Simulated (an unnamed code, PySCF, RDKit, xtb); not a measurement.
# Solving CH3FO2, step by step, part 2 of 2

Only the formula CH3FO2 is given. Aim: find the structure of lowest free energy at 298.15 K, then its properties.

xtb, the unnamed code and PySCF; isolated molecules.

## Step 12: Frequencies after a tight-binding relaxation (GFN2-xTB)

Contents of start.xyz:

```xyz
7
c925a
C     -0.181973    -0.668347    -0.676693
F     -0.425973    -1.312049    -1.884126
O     -0.523097    -1.451329     0.374620
O      1.163768    -0.378993    -0.615160
H      0.174575    -2.118768     0.476247
H     -0.834078     0.224409    -0.668618
H      1.433324     0.020094    -1.454298
```

Started as:

```bash
$ xtb start.xyz --gfn 2 --ohess tight
```

Output (excerpt; [...] marks lines left out):

```text
* xtb version 6.7.1
[...]
          :  # basis functions                  19          :
[...]
          :  # electrons                        26          :
[...]
          :  Hamiltonian                  GFN2-xTB          :
[...]
          :  net charge                          0          :
          :  unpaired electrons                  0          :
[...]
   *** convergence criteria satisfied after 9 iterations ***
[...]
   *** GEOMETRY OPTIMIZATION CONVERGED AFTER 10 ITERATIONS ***
[...]
   *** convergence criteria satisfied after 3 iterations ***
[...]
         ::                     SUMMARY                     ::
         :::::::::::::::::::::::::::::::::::::::::::::::::::::
         :: total energy             -16.540090850247 Eh    ::
         :: gradient norm              0.000126285497 Eh/a0 ::
         :: HOMO-LUMO gap             13.280893425190 eV    ::
         ::.................................................::
         :: SCC energy               -16.616268161093 Eh    ::
         :: -> isotropic ES            0.063100968387 Eh    ::
         :: -> anisotropic ES         -0.001155678220 Eh    ::
         :: -> anisotropic XC         -0.010324403183 Eh    ::
         :: -> dispersion             -0.002076371973 Eh    ::
         :: repulsion energy           0.076177310846 Eh    ::
         :: add. restraining           0.000000000000 Eh    ::
         :: total charge               0.000000000000 e     ::
         :::::::::::::::::::::::::::::::::::::::::::::::::::::
[...]
        13        2.0000           -0.4701913             -12.7946 (HOMO)
        14                          0.0178725               0.4863 (LUMO)
[...]
     #   Z          covCN         q      C6AA      α(0)
     1   6 C        3.411     0.408    17.155     6.367
     2   9 F        0.782    -0.288    12.185     4.123
     3   8 O        1.659    -0.398    20.818     6.159
     4   8 O        1.658    -0.432    21.471     6.255
     5   1 H        0.805     0.339     0.615     1.232
     6   1 H        0.923     0.045     2.385     2.415
     7   1 H        0.805     0.326     0.648     1.264
[...]
          | TOTAL ENERGY              -16.540090850247 Eh   |
          | TOTAL ENTHALPY            -16.488552748244 Eh   |
          | TOTAL FREE ENERGY         -16.520401907783 Eh   |
          | GRADIENT NORM               0.000126322324 Eh/α |
[...]
```

## Step 13: Electronic excitations (TD-B3LYP/def2-SVPD)

An in-house driver calls PySCF's response routines at TD-B3LYP/def2-SVPD; it has no typed input.

Output:

```text
coarse grid: 6208 points
cycle   1  E = -289.8071418117  dE =  5.856e-01  |g| = 9.347e-01  |ddm| = 2.897e+00
cycle   2  E = -289.6073724978  dE =  1.998e-01  |g| = 1.422e+00  |ddm| = 1.833e+00
cycle   3  E = -289.9619016243  dE = -3.545e-01  |g| = 5.404e-02  |ddm| = 1.136e+00
cycle   4  E = -289.9622030229  dE = -3.014e-04  |g| = 4.047e-02  |ddm| = 6.941e-02
cycle   5  E = -289.9624553451  dE = -2.523e-04  |g| = 8.583e-03  |ddm| = 2.913e-02
cycle   6  E = -289.9624677781  dE = -1.243e-05  |g| = 9.125e-04  |ddm| = 7.407e-03
cycle   7  E = -289.9624679258  dE = -1.477e-07  |g| = 2.640e-04  |ddm| = 1.019e-03
final grid: 61344 points
cycle   8  E = -290.0153178701  dE = -2.619e-05  |g| = 4.333e-03  |ddm| = 3.144e-02
cycle   9  E = -290.0153141236  dE =  3.746e-06  |g| = 6.513e-03  |ddm| = 7.463e-03
cycle  10  E = -290.0153211473  dE = -7.024e-06  |g| = 4.486e-04  |ddm| = 4.340e-03
cycle  11  E = -290.0153211756  dE = -2.836e-08  |g| = 2.284e-04  |ddm| = 5.081e-04
cycle  12  E = -290.0153211846  dE = -8.991e-09  |g| = 5.171e-05  |ddm| = 1.993e-04
cycle  13  E = -290.0153211851  dE = -4.729e-10  |g| = 1.484e-05  |ddm| = 4.963e-05
converged SCF energy = -290.0153211851

Static polarisability (au): isotropic 26.444, principal 24.618 26.255 28.457

Singlet excitations
state   eV       nm        f      main configurations
  1   8.0964    153.1   0.01406   H->L 0.95
  2   8.4744    146.3   0.01688   H-1->L 0.84, H-1->L+1 0.12
  3   8.9003    139.3   0.00745   H-1->L+1 0.44, H->L+1 0.41, H-1->L 0.13
  4   9.0052    137.7   0.03090   H->L+1 0.53, H-1->L+1 0.41
  5   9.3962    132.0   0.02317   H-2->L 0.92
  6   9.5199    130.2   0.07519   H->L+2 0.94
  7   9.6898    128.0   0.01917   H-1->L+2 0.97
  8  10.0329    123.6   0.04190   H-2->L+1 0.63, H-3->L 0.27

Triplet excitations (Tamm-Dancoff, eV): 7.7776 8.2105 8.7184
```

The roots found:

| excited state | energy (eV) | strength |
| --- | --- | --- |
| 1 | 8.096 | 0.0141 |
| 2 | 8.474 | 0.0169 |
| 3 | 8.900 | 0.0075 |
| 4 | 9.005 | 0.0309 |
| 5 | 9.396 | 0.0232 |
| 6 | 9.520 | 0.0752 |
| 7 | 9.690 | 0.0192 |
| 8 | 10.033 | 0.0419 |

## Step 14: NMR shieldings (GIAO PBE0/pcSseg-1)

An in-house driver calls PySCF's response routines at GIAO PBE0/pcSseg-1; it has no typed input.

Output:

```text
coarse grid: 6208 points
cycle   1  E = -289.6935782854  dE =  6.041e-01  |g| = 9.239e-01  |ddm| = 2.120e+00
cycle   2  E = -289.5816366741  dE =  1.119e-01  |g| = 1.255e+00  |ddm| = 1.034e+00
cycle   3  E = -289.8359778669  dE = -2.543e-01  |g| = 4.573e-02  |ddm| = 6.071e-01
cycle   4  E = -289.8363248852  dE = -3.470e-04  |g| = 2.032e-02  |ddm| = 3.972e-02
cycle   5  E = -289.8363907563  dE = -6.587e-05  |g| = 6.578e-03  |ddm| = 1.409e-02
cycle   6  E = -289.8363961987  dE = -5.442e-06  |g| = 2.207e-03  |ddm| = 4.219e-03
final grid: 61344 points
cycle   7  E = -289.8862852702  dE = -2.243e-05  |g| = 9.485e-03  |ddm| = 1.332e-02
cycle   8  E = -289.8862718910  dE =  1.338e-05  |g| = 1.301e-02  |ddm| = 1.024e-02
cycle   9  E = -289.8862995949  dE = -2.770e-05  |g| = 5.365e-04  |ddm| = 6.245e-03
cycle  10  E = -289.8862996259  dE = -3.094e-08  |g| = 3.134e-04  |ddm| = 3.902e-04
cycle  11  E = -289.8862996399  dE = -1.400e-08  |g| = 1.913e-05  |ddm| = 1.536e-04
cycle  12  E = -289.8862996399  dE = -5.440e-11  |g| = 3.920e-06  |ddm| = 1.305e-05
converged SCF energy = -289.8862996399

GIAO shielding tensors (ppm)
atom      isotropic    diamagn.    paramagn.     s11        s22        s33       span
  0 C       68.859     239.415    -170.556     44.962     73.204     88.411     43.448
  1 F      250.893     472.817    -221.924    156.991    235.129    360.559    203.569
  2 O      223.422     388.510    -165.088    183.433    208.125    278.709     95.275
  3 O      218.051     390.562    -172.511    152.816    224.566    276.771    123.956
  4 H       28.759      29.887      -1.128     22.773     25.559     37.945     15.172
  5 H       25.240      28.005      -2.766     22.561     23.125     30.034      7.473
  6 H       28.962      30.640      -1.678     21.930     25.172     39.783     17.853
```

Isotropic shieldings, averaged over atoms that the bond graph makes equivalent (absolute, not shifts):

| atoms | shielding (ppm) |
| --- | --- |
| C1 | 68.9 |
| F2 | 250.9 |
| O3, O4 | 220.7 |
| H5, H7 | 28.86 |
| H6 | 25.24 |

## Step 15: The cation at the same geometry (PBE0/def2-TZVPD)

Contents of input.yaml:

```yaml
crystal:
  periodic: [false, false, false]
  atoms:
    - {symbol: C, position_ang: [-0.181973, -0.668347, -0.676693]}
    - {symbol: F, position_ang: [-0.425973, -1.312049, -1.884126]}
    - {symbol: O, position_ang: [-0.523097, -1.451329, 0.374620]}
    - {symbol: O, position_ang: [1.163768, -0.378993, -0.615160]}
    - {symbol: H, position_ang: [0.174575, -2.118768, 0.476247]}
    - {symbol: H, position_ang: [-0.834078, 0.224409, -0.668618]}
    - {symbol: H, position_ang: [1.433324, 0.020094, -1.454298]}
basis:
  gaussian: {orbitals: def2-TZVPD}
hamiltonian: {xc: pbe0}
total_charge: 1
magnetization: {spin_polarized: true, initial_magnetization: 1}
```

Started as:

```bash
$ dft run input.yaml --threads 1 --pin off --max-ram 2610MiB --events-out events.jsonl --progress --plain --runs-dir runs
```

Output:

```text
Warning: RAYON_NUM_THREADS=1 ignored (pool sized by the plan → 1); use --threads N
[... 2 set-up lines as earlier in the session ...]
  parameter a = 0.25
  parameter kappa = 0.804
  parameter beta = 0.06672455060314922
  exchange = (1 - a)*pbe_x(kappa = kappa, mu = beta*pi^2/3) + a*exact_x
  correlation = pbe_c(beta = beta)
892 factors; their error is unknown
mean field evaluation 1: about -7870.8839 eV, gradient 5.6e1 eV
mean field evaluation 2: about -7856.9004 eV, gradient 8.1e1 eV
mean field evaluation 4: about -7879.9264 eV, gradient 7.8e0 eV
mean field evaluation 8: about -7880.2219 eV, gradient 7.0e-1 eV
mean field evaluation 16: about -7880.2416 eV, gradient 8.0e-2 eV
mean field evaluation 32: about -7880.2416 eV, gradient 1.6e-5 eV
mean field evaluation 64: about -7879.9963 eV, gradient 1.5e0 eV
mean field -7880.25060150 eV, -289.5938681794 hartree, gradient 3.3e-5 eV, S^2 0.757881; 8 other end points of the search recorded, 0 dependent functions left out
reference -7880.25063485 eV, -289.5938694051 hartree; 17, 16 occupied and 167, 168 virtual orbitals, 892 factors
Total energy: -7880.25063485 eV, -289.5938694051 hartree
```

It took 72 s on 1 thread of Intel Xeon at 2.50GHz (Skylake/Cascade Lake), shared host; peak memory 0.43 GiB.

Difference from the parent: 12.16 eV.

## Step 16: The anion at the same geometry (PBE0/def2-TZVPD)

Edit input.yaml of step 15 so:

```diff
@@ -11,5 +11,11 @@
 basis:
-  gaussian: {orbitals: def2-TZVPD}
-hamiltonian: {xc: pbe0}
-total_charge: 1
-magnetization: {spin_polarized: true, initial_magnetization: 1}
+  gaussian:
+    orbitals: def2-TZVPD
+total_charge: -1
+magnetization:
+  spin_polarized: true
+  initial_magnetization: 1
+hamiltonian:
+  xc: {name: PBE0}
+scf:
+  lower_state_search: off
```

Started as:

```bash
$ dft run input.yaml --threads 1 --pin off --max-ram 2610MiB --events-out events.jsonl --progress --plain --runs-dir runs
```

Output (excerpt; [...] marks lines left out):

```text
Warning: RAYON_NUM_THREADS=1 ignored (pool sized by the plan → 1); use --threads N
[... 2 set-up lines as earlier in the session ...]
[...]
892 factors; their error is unknown
[...]
a density is far from that of the atoms, so the factors are made again for it
1282 factors; integrals over basis functions are off by at most 7.6e-4 eV
[...]
mean field -7891.41563312 eV, -290.0041755235 hartree, gradient 2.0e-6 eV, S^2 0.750192; 0 other end points of the search recorded, 0 dependent functions left out
reference -7891.41565799 eV, -290.0041764377 hartree; 18, 17 occupied and 166, 167 virtual orbitals, 1282 factors
Total energy: -7891.41565799 eV, -290.0041764377 hartree
Checks for a lower state left out: stability, starts, cluster_reference, orbital_swaps, neighbouring_geometries, increment
```

Wall time 27 s (1 thread of Intel Xeon at 2.50GHz (Skylake/Cascade Lake), shared host); peak memory 0.43 GiB.

Parent less the species with the added electron: -1.00 eV. The extra electron isn't bound at this geometry, so the number measures the basis, not the molecule.

## Step 17: The triplet at the same geometry (PBE0/def2-TZVPD)

Edit input.yaml of step 16 so:

```diff
@@ -13,9 +13,6 @@
     orbitals: def2-TZVPD
-total_charge: -1
 magnetization:
   spin_polarized: true
-  initial_magnetization: 1
+  initial_magnetization: 2
 hamiltonian:
-  xc: {name: PBE0}
-scf:
-  lower_state_search: off
+  xc: pbe0
```

Started as:

```bash
$ dft run input.yaml --threads 1 --pin off --max-ram 2610MiB --events-out events.jsonl --progress --plain --runs-dir runs
```

Output (excerpt; [...] marks lines left out):

```text
Warning: RAYON_NUM_THREADS=1 ignored (pool sized by the plan → 1); use --threads N
[... 7 set-up lines as earlier in the session ...]
892 factors; their error is unknown
mean field evaluation 1: about -7879.7040 eV, gradient 3.6e1 eV
mean field evaluation 2: about -7864.8257 eV, gradient 7.0e1 eV
mean field evaluation 4: about -7884.0748 eV, gradient 6.8e0 eV
mean field evaluation 8: about -7884.5300 eV, gradient 7.7e-1 eV
mean field evaluation 16: about -7884.5548 eV, gradient 7.1e-3 eV
mean field evaluation 32: about -7884.4551 eV, gradient 4.9e0 eV
mean field -7884.55483116 eV, -289.7520457018 hartree, gradient 4.8e-5 eV, S^2 2.004466; 6 other end points of the search recorded, 0 dependent functions left out
reference -7884.55486799 eV, -289.7520470555 hartree; 18, 16 occupied and 166, 168 virtual orbitals, 892 factors
Total energy: -7884.55486799 eV, -289.7520470555 hartree
```

Wall time 33 s (1 thread of Intel Xeon at 2.50GHz (Skylake/Cascade Lake), shared host); peak memory 0.43 GiB.

It lies 7.86 eV above the singlet.

## Step 18: Stability of the closed-shell solution (PBE0/def2-SVP)

Contents of run.py:

```python
from pyscf import gto, dft

molecule = gto.Mole()
molecule.atom = [
    ('C', (-0.181973, -0.668347, -0.676693)),
    ('F', (-0.425973, -1.312049, -1.884126)),
    ('O', (-0.523097, -1.451329, 0.374620)),
    ('O', (1.163768, -0.378993, -0.615160)),
    ('H', (0.174575, -2.118768, 0.476247)),
    ('H', (-0.834078, 0.224409, -0.668618)),
    ('H', (1.433324, 0.020094, -1.454298)),
]
molecule.verbose = 3
molecule.max_memory = 1860
molecule.spin = 0
molecule.basis = 'def2-svp'
molecule.build()

calc0 = dft.RKS(molecule)
calc0.xc = 'pbe0'
calc0 = calc0.density_fit(auxbasis='def2-universal-jkfit')
calc0.max_cycle = 100
calc0.grids.level = 3
calc0.kernel()
if not calc0.converged:
    calc0 = calc0.newton().run(calc0.mo_coeff, calc0.mo_occ)

e_tot = calc0.e_tot
print(f'total energy: {e_tot:.8f} hartree')
mo_i, mo_e, stable_i, stable_e = calc0.stability(internal=True, external=True, return_status=True)
print('stable: internal', stable_i, 'external', stable_e)
```

Started as:

```bash
$ OMP_NUM_THREADS=1 python run.py
```

Output:

```text
converged SCF energy = -289.688381154765
total energy: -289.68838115 hartree
<class 'pyscf.df.df_jk.DFRKS'> wavefunction is stable in the internal stability analysis
<class 'pyscf.df.df_jk.DFRKS'> wavefunction is stable in the real -> complex stability analysis
<class 'pyscf.df.df_jk.DFRKS'> wavefunction is stable in the RHF/RKS -> UHF/UKS stability analysis
stable: internal True external True
```

## Step 19: Outcome

What follows sums up all 2 parts.

| quantity | value |
| --- | --- |
| lowest structure found | OC(O)F, singlet, C1 |
| funnel | 4 starts, 4 minima at GFN2-xTB, 3 screening runs, 2 relaxed, 1 ranked |
| harmonic wavenumbers, lowest and highest (B3LYP-D3(BJ)/def2-SVP) | 290 and 3819 cm⁻¹ |
| rotational constants, same geometry | 0.3445, 0.3218, 0.1855 cm⁻¹ |
| dipole moment (PBE0/def2-TZVPD) | 1.40 D |
| HOMO energy (PBE0/def2-TZVPD) | -9.49 eV |
| LUMO energy (PBE0/def2-TZVPD) | 0.07 eV |
| HOMO–LUMO gap (PBE0/def2-TZVPD) | 9.56 eV |
| lowest excitation (TD-B3LYP/def2-SVPD) | 8.10 eV (f = 0.014) |
| strongest of the states computed, same level | 9.52 eV (f = 0.075) |
| lowest triplet excitation, same level, Tamm-Dancoff | 7.78 eV |
| vertical ionisation energy | 12.16 eV |
| vertical electron affinity | -1.00 eV (unbound: the value depends on the basis) |
| vertical triplet less singlet | +7.86 eV |

The search ends on `OC(O)F`. Only this structure reached the final ranking, so no rival was compared at the last level. The search is not exhaustive (a finite list of starts, one conformer a finalist), so a lower isomer can't be ruled out. Patterns outside the rules of the enumeration were met only by chance.
